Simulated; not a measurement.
# NH₂ radical: energies up the ladder, part 2 of 2

The task, for NH₂ radical: energies up the ladder. Spin multiplicity 2.

Gaussian bases. The steps go on from the part before.

## (9) Single point, B2PLYP/def2-TZVPPD

input.yaml

```yaml
crystal:
  periodic: [false, false, false]
  atoms:
    - { symbol: "N", position_ang: [0.00061819, 0.11681029, -0.00092767] }
    - { symbol: H, position_ang: [-0.80579642, -0.51678679, -0.0007997] }
    - { symbol: H, position_ang: [0.80028823, -0.5251935, 0.00906737] }
magnetization:
  spin_polarized: true
  initial_magnetization: 1
basis:
  gaussian: { orbitals: def2-TZVPPD.json }
hamiltonian:
  xc: { name: B2PLYP }
```

Command:

```console
> dft run input.yaml --threads 2 --pin off --max-ram 5120MiB --backend cpu --events-out ev --progress --plain --runs-dir out
```

What it wrote:

```text
Warning: RAYON_NUM_THREADS=2 ignored (pool sized by the plan → 2); use --threads N
Engine: dft, x86_64-unknown-linux-gnu
Functional definition: B2PLYP
  parameter a = 0.53
  parameter c = 0.27
  exchange = (1 - a)*b88_x + a*exact_x
  correlation = (1 - c)*lyp_c + c*(mp2_os + mp2_ss)
411 factors; integrals over basis functions are off by at most 1.1e-3 eV
mean field evaluation 1: about -1516.9708 eV, gradient 1.9e1 eV
mean field evaluation 2: about -1516.9712 eV, gradient 1.9e1 eV
mean field evaluation 4: about -1518.3614 eV, gradient 8.4e-1 eV
mean field evaluation 8: about -1518.3657 eV, gradient 1.2e-2 eV
mean field evaluation 16: about -1518.3657 eV, gradient 3.5e-6 eV
mean field -1518.36570827 eV, -55.7989105936 hartree, gradient 3.4e-6 eV, S^2 0.755076; 0 other end points of the search recorded, 0 dependent functions left out
1 core orbitals not correlated: weight in the atoms' cores, before any rotation towards them, 1.000 or more for the frozen orbitals, at most 0.000 for the correlated occupied ones
reference -1518.36580967 eV, -55.7989143202 hartree; 4, 3 occupied and 66, 67 virtual orbitals, 411 factors
second order -6.05935927 eV of doubles, -0.00000000 eV of singles
Total energy: -1520.00183668 eV, -55.8590372037 hartree
```

It took 2.2 s on 2 threads of Intel Xeon at 2.50GHz (Skylake/Cascade Lake), shared host; peak memory 0.098 GiB.

## (10) Single point, LDA/def2-TZVPPD

input.yaml, as its differences from that of step 9:

```diff
@@ -12,2 +12,2 @@
 hamiltonian:
-  xc: { name: B2PLYP }
+  xc: lda
```

Command:

```console
> dft run input.yaml --threads 2 --pin off --max-ram 5120MiB --backend cpu --events-out ev --progress --plain --runs-dir out
```

What it wrote:

```text
Warning: RAYON_NUM_THREADS=2 ignored (pool sized by the plan → 2); use --threads N
Engine: dft, x86_64-unknown-linux-gnu
Functional definition: SPW92
  exchange = slater_x
  correlation = pw_c
297 factors; their error is unknown
mean field evaluation 1: about -1504.1104 eV, gradient 3.1e1 eV
mean field evaluation 2: about -1495.3501 eV, gradient 5.2e1 eV
mean field evaluation 4: about -1508.0170 eV, gradient 5.3e-1 eV
mean field evaluation 8: about -1508.0132 eV, gradient 2.5e-3 eV
mean field evaluation 16: about -1508.0132 eV, gradient 4.2e-6 eV
mean field -1508.01324211 eV, -55.4184644796 hartree, gradient 4.2e-6 eV, S^2 0.752496; 0 other end points of the search recorded, 0 dependent functions left out
reference -1508.01326704 eV, -55.4184653955 hartree; 5, 4 occupied and 66, 67 virtual orbitals, 297 factors
Total energy: -1508.01326704 eV, -55.4184653955 hartree
```

It took 0.78 s on 2 threads of Intel Xeon at 2.50GHz (Skylake/Cascade Lake), shared host; peak memory 0.087 GiB.

## (11) Single point, PBE0-D4/def2-SVPD

input.yaml, as its differences from that of step 10:

```diff
@@ -10,4 +10,5 @@
 basis:
-  gaussian: { orbitals: def2-TZVPPD.json }
+  gaussian: { orbitals: def2-SVPD }
 hamiltonian:
-  xc: lda
+  xc: pbe0
+  dispersion: d4
```

Command:

```console
> dft run input.yaml --threads 2 --pin off --max-ram 5120MiB --backend cpu --events-out ev --progress --plain --runs-dir out
```

What it wrote:

```text
Warning: RAYON_NUM_THREADS=2 ignored (pool sized by the plan → 2); use --threads N
Engine: dft, x86_64-unknown-linux-gnu
Functional definition: PBE0
  parameter a = 0.25
  parameter kappa = 0.804
  parameter beta = 0.06672455060314922
  exchange = (1 - a)*pbe_x(kappa = kappa, mu = beta*pi^2/3) + a*exact_x
  correlation = pbe_c(beta = beta)
303 factors; their error is unknown
mean field evaluation 1: about -1516.0085 eV, gradient 1.9e1 eV
mean field evaluation 2: about -1515.3353 eV, gradient 2.3e1 eV
mean field evaluation 4: about -1517.6839 eV, gradient 7.8e-2 eV
mean field evaluation 8: about -1517.6800 eV, gradient 2.3e-3 eV
mean field -1517.68000041 eV, -55.7737112946 hartree, gradient 3.9e-5 eV, S^2 0.753556; 0 other end points of the search recorded, 0 dependent functions left out
reference -1517.68001701 eV, -55.7737119046 hartree; 5, 4 occupied and 31, 32 virtual orbitals, 303 factors
Total energy: -1517.68503381 eV, -55.7738962686 hartree
```

It took 1.1 s on 2 threads of Intel Xeon at 2.50GHz (Skylake/Cascade Lake), shared host; peak memory 0.084 GiB.

## (12) Single point, PBE-D4/def2-SVPD

input.yaml, as its differences from that of step 11:

```diff
@@ -12,3 +12,3 @@
 hamiltonian:
-  xc: pbe0
+  xc: pbe
   dispersion: d4
```

Command:

```console
> dft run input.yaml --threads 2 --pin off --max-ram 5120MiB --backend cpu --events-out ev --progress --plain --runs-dir out
```

What it wrote:

```text
Warning: RAYON_NUM_THREADS=2 ignored (pool sized by the plan → 2); use --threads N
Engine: dft, x86_64-unknown-linux-gnu
Functional definition: PBE
  parameter kappa = 0.804
  parameter beta = 0.06672455060314922
  exchange = pbe_x(kappa = kappa, mu = beta*pi^2/3)
  correlation = pbe_c(beta = beta)
303 factors; their error is unknown
mean field evaluation 1: about -1514.7172 eV, gradient 2.5e1 eV
mean field evaluation 2: about -1509.1846 eV, gradient 4.1e1 eV
mean field evaluation 4: about -1517.5340 eV, gradient 3.2e-1 eV
mean field evaluation 8: about -1517.5202 eV, gradient 2.3e-3 eV
mean field -1517.52020527 eV, -55.7678389314 hartree, gradient 3.4e-5 eV, S^2 0.752730; 0 other end points of the search recorded, 0 dependent functions left out
reference -1517.52022778 eV, -55.7678397587 hartree; 5, 4 occupied and 31, 32 virtual orbitals, 303 factors
Total energy: -1517.52648791 eV, -55.7680698145 hartree
```

Run time: 1.1 s. Hardware: 2 threads of Intel Xeon at 2.50GHz (Skylake/Cascade Lake), shared host; peak memory 0.083 GiB.

## (13) Single point, CCSD(T)/def2-TZVPPD

input.yaml, as its differences from that of step 12:

```diff
@@ -10,5 +10,6 @@
 basis:
-  gaussian: { orbitals: def2-SVPD }
-hamiltonian:
-  xc: pbe
-  dispersion: d4
+  gaussian: { orbitals: def2-TZVPPD.json }
+correlation:
+  method: ccsd_t
+scf:
+  omitted_lower_state_checks: [cluster_reference]
```

Command:

```console
> dft run input.yaml --threads 2 --pin off --max-ram 5120MiB --backend cpu --events-out ev --progress --plain --runs-dir out
```

What it wrote:

```text
Warning: RAYON_NUM_THREADS=2 ignored (pool sized by the plan → 2); use --threads N
Engine: dft, x86_64-unknown-linux-gnu
Functional definition: HF
  exchange = exact_x
  correlation = 0
these checks for a lower state are left out or cut short: cluster_reference
411 factors; integrals over basis functions are off by at most 1.1e-3 eV
mean field evaluation 1: about -1511.9448 eV, gradient 1.3e1 eV
mean field evaluation 2: about -1511.9447 eV, gradient 1.3e1 eV
mean field evaluation 4: about -1512.6538 eV, gradient 1.3e0 eV
mean field evaluation 8: about -1512.6666 eV, gradient 9.8e-4 eV
mean field -1512.66658909 eV, -55.5894718268 hartree, gradient 1.3e-6 eV, S^2 0.759617; 0 other end points of the search recorded, 0 dependent functions left out
1 core orbitals not correlated: weight in the atoms' cores, before any rotation towards them, 1.000 or more for the frozen orbitals, at most 0.000 for the correlated occupied ones
reference -1512.66658909 eV, -55.5894718268 hartree; 4, 3 occupied and 66, 67 virtual orbitals, 411 factors
second order -5.04239767 eV of doubles, -0.00000000 eV of singles
cycle   1  -5.36470741 eV  change   -3.2e-1 eV  update   4.0e-2
cycle   2  -5.49865208 eV  change   -1.3e-1 eV  update   1.4e-2
cycle   3  -5.51790648 eV  change   -1.9e-2 eV  update   5.6e-3
cycle   4  -5.51713203 eV  change    7.7e-4 eV  update   2.1e-3
cycle   5  -5.51741361 eV  change   -2.8e-4 eV  update   8.2e-4
cycle   6  -5.51766012 eV  change   -2.5e-4 eV  update   3.1e-4
cycle   7  -5.51771325 eV  change   -5.3e-5 eV  update   1.1e-4
cycle   8  -5.51773519 eV  change   -2.2e-5 eV  update   3.6e-5
cycle   9  -5.51773088 eV  change    4.3e-6 eV  update   1.4e-5
cycle  10  -5.51773234 eV  change   -1.5e-6 eV  update   5.4e-6
perturbative correction -0.16013699 eV, -0.0058849258 hartree
Total energy: -1518.34445842 eV, -55.7981296760 hartree
Checks for a lower state left out: cluster_reference
```

Wall time 3.7 s (2 threads of Intel Xeon at 2.50GHz (Skylake/Cascade Lake), shared host); peak memory 0.22 GiB.

## (14) Single point, CCSD(T)/def2-QZVPPD

input.yaml, as its differences from that of step 13:

```diff
@@ -10,3 +10,3 @@
 basis:
-  gaussian: { orbitals: def2-TZVPPD.json }
+  gaussian: { orbitals: def2-QZVPPD.json }
 correlation:
```

Command:

```console
> dft run input.yaml --threads 2 --pin off --max-ram 5120MiB --backend cpu --events-out ev --progress --plain --runs-dir out
```

What it wrote:

```text
Warning: RAYON_NUM_THREADS=2 ignored (pool sized by the plan → 2); use --threads N
Engine: dft, x86_64-unknown-linux-gnu
Functional definition: HF
  exchange = exact_x
  correlation = 0
these checks for a lower state are left out or cut short: cluster_reference
748 factors; integrals over basis functions are off by at most 7.3e-4 eV
mean field evaluation 1: about -1511.9603 eV, gradient 1.3e1 eV
mean field evaluation 2: about -1511.9605 eV, gradient 1.3e1 eV
mean field evaluation 4: about -1512.7187 eV, gradient 1.4e0 eV
mean field evaluation 8: about -1512.7322 eV, gradient 1.2e-3 eV
mean field -1512.73221422 eV, -55.5918835060 hartree, gradient 1.8e-6 eV, S^2 0.759702; 0 other end points of the search recorded, 0 dependent functions left out
1 core orbitals not correlated: weight in the atoms' cores, before any rotation towards them, 1.000 or more for the frozen orbitals, at most 0.000 for the correlated occupied ones
reference -1512.73221422 eV, -55.5918835060 hartree; 4, 3 occupied and 124, 125 virtual orbitals, 748 factors
second order -5.40078760 eV of doubles, -0.00000000 eV of singles
cycle   1  -5.65938997 eV  change   -2.6e-1 eV  update   3.9e-2
cycle   2  -5.79477306 eV  change   -1.4e-1 eV  update   1.4e-2
cycle   3  -5.81425404 eV  change   -1.9e-2 eV  update   5.6e-3
cycle   4  -5.81341125 eV  change    8.4e-4 eV  update   2.0e-3
cycle   5  -5.81375484 eV  change   -3.4e-4 eV  update   7.9e-4
cycle   6  -5.81393310 eV  change   -1.8e-4 eV  update   3.1e-4
cycle   7  -5.81398919 eV  change   -5.6e-5 eV  update   1.0e-4
cycle   8  -5.81401910 eV  change   -3.0e-5 eV  update   3.7e-5
cycle   9  -5.81401446 eV  change    4.6e-6 eV  update   1.4e-5
cycle  10  -5.81401451 eV  change   -4.3e-8 eV  update   5.4e-6
perturbative correction -0.18013054 eV, -0.0066196752 hartree
Total energy: -1518.72635927 eV, -55.8121642734 hartree
Checks for a lower state left out: cluster_reference
```

Run time: 17 s. Hardware: 2 threads of Intel Xeon at 2.50GHz (Skylake/Cascade Lake), shared host; peak memory 0.94 GiB.

## (15) Extrapolation to the basis-set limit

CCSD(T)/CBS estimate, frozen core: CCSD(T) correlation extrapolated, from def2-TZVPPD and def2-QZVPPD: mean field -1512.7413 eV, total -1518.9697 eV. The exponents are 7.88 (mean field) and 2.97 (correlation).

## (16) Geometries side by side

| level | N1–H2 (Å) | N1–H3 (Å) | rotational constants (MHz) | dipole (D) | highest frequency (cm⁻¹) | CPU time |
| --- | --- | --- | --- | --- | --- | --- |
| PBE0-D4/def2-TZVPPD | 1.0255 | 1.0255 | 705010, 388770, 250590 | 1.77 | 3497 | 8.6 s |

Constants are for the commonest isotopes at the equilibrium geometry; times are CPU times of the relaxations.

## (17) Total energies

| level | energy (eV) | CPU time |
| --- | --- | --- |
| PBE-D4/def2-TZVPPD | -1519.2797 | 1.3 s |
| r2SCAN-D4/def2-TZVPPD | -1520.3916 | 2.5 s |
| B3LYP-D4/def2-TZVPPD | -1521.3412 | 1.6 s |
| wB97M-V/def2-TZVPPD | -1520.4430 | 3.8 s |
| B2PLYP/def2-TZVPPD | -1520.0018 | 2.1 s |
| LDA/def2-TZVPPD | -1508.0133 | 0.72 s |
| PBE0-D4/def2-SVPD | -1517.6850 | 0.86 s |
| PBE-D4/def2-SVPD | -1517.5265 | 0.81 s |
| CCSD(T)/def2-TZVPPD | -1518.3445 | 4 s |
| CCSD(T)/def2-QZVPPD | -1518.7264 | 23 s |
| CCSD(T)/CBS | -1518.9697 | - |

## (18) Summary of results

What follows sums up all 2 parts.

| quantity | value |
| --- | --- |
| N1–H2 at PBE0-D4/def2-TZVPPD | 1.026 Å |
| N1–H3 at PBE0-D4/def2-TZVPPD | 1.026 Å |
| frequencies at PBE0-D4/def2-TZVPPD | 1533 to 3497 cm⁻¹ |
| energy at CCSD(T)/CBS | -1518.970 eV |

What this shows: No mode is imaginary, so the geometry is a minimum. These totals serve in differences with atoms or fragments at the same level; alone they don't rank the methods.
